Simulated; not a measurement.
# Formation enthalpy of GaS (P6₃/mmc, No. 194) at several levels of theory

No measured value is used here.

```
level (code)         value (eV/atom)
-------------------  ---------------
LDA                  -0.671
PBE                  -0.660
PBEsol               -0.661
PBE-D3(BJ)           -0.673
PBE-D4               -0.666
rVV10                -0.679
```

Each level is taken at its own relaxed cell. The program's density-functional and Hartree–Fock values are scalar-relativistic unless marked +SOC, with PAW data made under PBE.

The program is a code for electronic structure.
